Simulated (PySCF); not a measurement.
**BCl2 (SMILES Cl[B]Cl) at 3 levels**

We compute a comparison of 3 runs (U-wB97X-V/STO-6G, UMP2/STO-6G, UCCSD(T)/STO-6G) of BCl2. Input form: a Python script.

The results are computed with PySCF 2.14.0.

14 further runs of the same task are left out: 2 that didn't finish, 12 set aside as unsound or not needed.

## 1. The structure to begin with

The species is BCl2 (3 atoms), meant as a doublet with charge 0. SMILES: `Cl[B]Cl`. The B2–Cl3 distance was set to 4.815 Å, away from the relaxed value. At this shape a bond of the SMILES string is far longer than usual.

Bond lengths: Cl1–B2 1.720 Å.

## 2. A single-point energy at U-wB97X-V/STO-6G (run 1)

Contents of run.py:

```python
from pyscf import gto, dft

mol = gto.M(
    atom='''
Cl      -0.610228      -4.336142      -0.817087
B       -1.445628      -2.860842      -1.103987
Cl       0.081500       1.511100       0.213700
''',
    basis='sto-6g',
    charge=0,
    spin=1,
    verbose=3,
    max_memory=1860,
)

mf = dft.UKS(mol, xc='wb97x-v')
mf.nlcgrids.level = 1
mf.grids.level = 5
mf.conv_tol = 1e-10
mf.kernel()
if not mf.converged:
    mf = mf.newton().run(mf.mo_coeff, mf.mo_occ)

e_final = mf.e_tot
print('E = %.10f Eh' % e_final)
```

Launch:

```console
$ OMP_NUM_THREADS=1 python run.py
```

Output:

```text
WARN: HOMO -0.00743930011114512 >= LUMO -0.00740275820142905

converged SCF energy = -941.739933279944  <S^2> = 0.75000002  2S+1 = 2
E = -941.7399332799 Eh
```

Run time: 75 s. Hardware: 1 thread of AMD EPYC 7R43 (Zen 3), shared host; peak memory 0.22 GiB.

## 3. A single-point energy at UMP2/STO-6G (run 2)

Contents of job.py:

```python
from pyscf import gto, scf, mp

system = gto.M(
    atom=[
    ('Cl', (-0.610228, -4.336142, -0.817087)),
    ('B', (-1.445628, -2.860842, -1.103987)),
    ('Cl', (0.081500, 1.511100, 0.213700)),
],
    charge=0,
    spin=1,
    basis='sto-6g',
    verbose=3,
    max_memory=1860,
)

myscf = scf.UHF(system)
myscf.conv_tol = 1e-10
myscf.kernel()
if not myscf.converged:
    myscf = myscf.newton().run(myscf.mo_coeff, myscf.mo_occ)

pt = mp.MP2(myscf, frozen=11).run()
energy = pt.e_tot
print('Final energy', energy)
```

Launch:

```console
$ OMP_NUM_THREADS=1 python job.py
```

Output:

```text
WARN: HOMO -0.0584218336457801 >= LUMO -0.0583444303735636

WARN: HOMO -0.0914709234748771 >= LUMO -0.0912506070761799

converged SCF energy = -940.453439798993  <S^2> = 0.75000002  2S+1 = 2
E(UMP2) = -940.492920113076  E_corr = -0.0394803140833433
E(SCS-UMP2) = -940.495748522842  E_corr = -0.042308723849283
Final energy -940.4929201130763
```

It took 1.2 s on 1 thread of AMD EPYC 7R43 (Zen 3), shared host; peak memory 0.11 GiB.

## 4. The energy at UCCSD(T)/STO-6G (run 3)

Contents of input.py:

```python
from pyscf import gto, cc

mol = gto.M(
    atom='''
Cl    -1.153164    -8.194121    -1.544071
B     -2.731841    -5.406208    -2.086233
Cl     0.154013     2.855565     0.403834
''',
    unit='bohr',
    max_memory=1860,
    basis='sto-6g',
    verbose=3,
    spin=1,
)

myscf = mol.UHF()
myscf.conv_tol = 1e-10
myscf.kernel()
if not myscf.converged:
    myscf = myscf.newton().run(myscf.mo_coeff, myscf.mo_occ)

mycc = cc.CCSD(myscf, frozen=11)
mycc.kernel()
e_t = mycc.ccsd_t()
etot = mycc.e_tot + e_t
print('Final energy', etot)
```

Launch:

```console
$ OMP_NUM_THREADS=1 python input.py
```

Output:

```text
WARN: HOMO -0.0584218335841329 >= LUMO -0.0583444302899219

WARN: HOMO -0.0914709236981904 >= LUMO -0.0912506069833408

converged SCF energy = -940.453439794099  <S^2> = 0.75000002  2S+1 = 2
E(UCCSD) = -940.5162093422172  E_corr = -0.06276954811861485
UCCSD(T) correction = -0.0024056648575339
Final energy -940.5186150070747
```

It took 2.1 s on 1 thread of AMD EPYC 7R43 (Zen 3), shared host; peak memory 0.12 GiB.

## 5. All runs side by side

```csv
run,level,integration grid,nlc grid,energy (Eh),dipole moment (D) of the reference,HOMO energy (eV),LUMO energy (eV),wall time
1,U-wB97X-V/STO-6G,5,1,-941.739933,0.03,-7.37,-1.92,75 s
2,UMP2/STO-6G,–,–,-940.492920,0.34,-8.27,1.60,1.2 s
3,UCCSD(T)/STO-6G,–,–,-940.518615,0.34,-8.27,1.60,2.1 s
```

## 6. Summary of results

| quantity | value |
| --- | --- |
| run 3: total energy | -940.51862 Eh |
| run 3: dipole moment (Hartree–Fock density) | 0.34 D |
| run 3: HOMO energy (Hartree–Fock orbitals) (highest over α and β) | -8.27 eV |
| run 3: LUMO energy (Hartree–Fock orbitals) (lowest over α and β) | 1.60 eV |
| run 3: correlation energy (11 core orbitals frozen) | -65.2 mEh |
| run 3: (T) correction | -2.41 mEh |
| run 3: ⟨S²⟩ of the reference determinant | 0.750 |
| run 3: T1 diagnostic | 0.014 |

In words: In runs 1, 2, 3 the basis is minimal, so the values are rough. All runs together took 78 s, the longest 75 s.
